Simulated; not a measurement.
# Br–GeH–Br⁺, singlet: the ladder up to RCCSDT(Q)

Geometry: that of the Br–GeH–Br, doublet, kept fixed.

```yaml
atoms:
  - { symbol: Ge, position_ang: [-0.0568, -0.9055, 0.0000] }
  - { symbol: Br, position_ang: [0.0181, 0.4228, -1.8865] }
  - { symbol: Br, position_ang: [0.0181, 0.4228, 1.8865] }
  - { symbol: H, position_ang: [1.2320, -1.7762, 0.0000] }
```

Basis cc-pVDZ. Correlated methods freeze the noble-gas cores and the filled d shells of p-block atoms, which leaves 18 electrons in 44 orbitals. Prefix R: restricted or restricted open-shell reference. Active spaces: valence = (18e, 13o) chosen from the atoms' valence shells. No spin–orbit coupling is included, and no scalar relativity.

Full CI isn't at hand for all of this; RCCSDT(Q) serves as the reference, and is uncertain by about the last step of the cluster series.

* UHF ⟨S²⟩: 0.000
* T1 diagnostic (RCCSD): 0.0256
* largest doubles amplitude (RCCSD): 0.055

| level | E − E(RCCSDT(Q)) (mEh) | share of correlation (%) | wall time |
| --- | --- | --- | --- |
| RHF | 355.36 | 0.00 | – |
| RMP2 | 46.30 | 86.97 | – |
| CISD | 55.56 | 84.36 | 4.6 s |
| RCCSD | 14.47 | 95.93 | – |
| RCCSD(T) | 2.63 | 99.26 | 5.5 s |
| BCCD(T) | 2.60 | 99.27 | 4.3 s |
| RCCSDT | 1.24 | 99.65 | – |
| CASSCF (valence space) | 275.06 | 22.60 | – |
| NEVPT2 (valence space) | 57.69 | 83.77 | 20 s (H100) |

The correlation energy at RCCSDT(Q), counted from RHF, is -9.670 eV. That run took 6.5 s on 2 threads of AMD EPYC 7R13 with a shared H100 80 GB, shared host.

Times hold each run's SCF and search for its determinant on a shared host, so for small cases they say little of a method's own cost; rows without a card ran on 1 thread of AMD EPYC 7R13.

Natural occupations of CASSCF (valence space) about the gap: 1.984 1.983 1.965 1.948 1.947 0.088 0.034 0.031 0.028; effectively unpaired electrons, Σ n²(2−n)², 0.07.
